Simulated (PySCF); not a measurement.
All of these have the formula C5H6. Method used: PySCF 2.14.0, density-fitted response routines, TDDFT PBE0/def2-SVPD, vertical, gas phase, core orbitals frozen in the response. Geometries: GFN2-xTB; one conformer of each isolated species. Triplets are in the Tamm–Dancoff approximation.

A. `C=CC1=CC1`
B. `C=C=C=CC`
C. `C#C/C=C/C`

Lowest singlet levels (six at most, fewer where fewer were computed) with oscillator strengths:

1. 225 nm (f 0.000); 219 nm (f 0.363); 201 nm (f 0.000); 185 nm (f 0.002); 172 nm (f 0.007); 169 nm (f 0.000); T1 3.43 eV
2. 293 nm (f 0.000); 233 nm (f 0.484); 218 nm (f 0.000); 191 nm (f 0.003); 176 nm (f 0.142); 174 nm (f 0.015); T1 2.70 eV
3. 243 nm (f 0.358); 221 nm (f 0.001); 191 nm (f 0.008); 186 nm (f 0.003); 180 nm (f 0.022); 178 nm (f 0.114); T1 2.83 eV

Question: Match each spectrum to its molecule.

Answer: 1 = C, 2 = B, 3 = A.
- A: S1 at 5.10 eV, HOMO→LUMO (95%); Löwdin shares by element: HOMO carbon 74% or more (atoms not listed hold the other 26%); LUMO carbon 84% or more (atoms not listed hold the other 16%); HOMO -6.60 and LUMO -1.15 eV; point group Cs.
- B: S1 at 4.23 eV, HOMO-1→LUMO (99%); Löwdin shares by element: HOMO carbon 84% or more (atoms not listed hold the other 16%); LUMO carbon 82% or more (atoms not listed hold the other 18%); HOMO -6.72 and LUMO -1.33 eV; point group Cs, 2 of its 6 listed states under f = 0.0005.
- C: S1 at 5.51 eV, HOMO-1→LUMO (97%); Löwdin shares by element: HOMO carbon 86% or more; LUMO carbon 81% or more (atoms not listed hold the other 19%); HOMO -6.84 and LUMO -0.68 eV; point group Cs, 3 of its 6 listed states under f = 0.0005.

Run times: 3 timed runs behind this (TDDFT PBE0/def2-SVPD; inputs of 11 atoms) took 7.1 to 21 s of wall time each, on one thread of Intel Xeon 6975P-C (where recorded). Some hosts were shared, so the times are rough.
